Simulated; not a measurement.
Input (r2SCAN0/def2-TZVPD):

Input:
```yaml
crystal:
  periodic: [false, false, false]
  atoms:
    - {symbol: S, position_ang: [-0.00000000, -0.00000000, -0.07935692]}
    - {symbol: H, position_ang: [0.00000000, 0.00000000, 1.26971067]}
basis:
  gaussian:
    orbitals: def2-TZVPD
hamiltonian:
  xc: {name: r2SCAN0}
total_charge: -1
output: {forces: true}
```

End of the output:

```
integrals: 0.01 GiB planned
366 factors; their error is unknown
mean field: 0.11 GiB planned
mean field evaluation 1: about -10851.4790 eV, gradient 1.4e1 eV
mean field evaluation 2: about -10851.4543 eV, gradient 1.5e1 eV
mean field evaluation 4: about -10851.9475 eV, gradient 3.3e-1 eV
mean field evaluation 8: about -10851.9737 eV, gradient 2.1e-3 eV
mean field -10851.97372318 eV, -398.8026785950 hartree, gradient 3.0e-5 eV, S^2 0.000000; 0 other end points of the search recorded, 0 dependent functions left out
the calculation of the forces begins
reference -10851.97373277 eV, -398.8026789472 hartree; 9, 9 occupied and 46, 46 virtual orbitals, 366 factors
Total energy: -10851.97373277 eV, -398.8026789472 hartree
Atom 0 at    -0.000000    -0.000000    -0.079357 Å, force    -0.000000    -0.000000     0.241892 eV/Å
Atom 1 at     0.000000     0.000000     1.269711 Å, force     0.000000     0.000000    -0.241892 eV/Å
Dipole moment:    -0.000000    -0.000000     0.117245 e Å
```

Whether it binds its extra electron was not tested at this geometry.
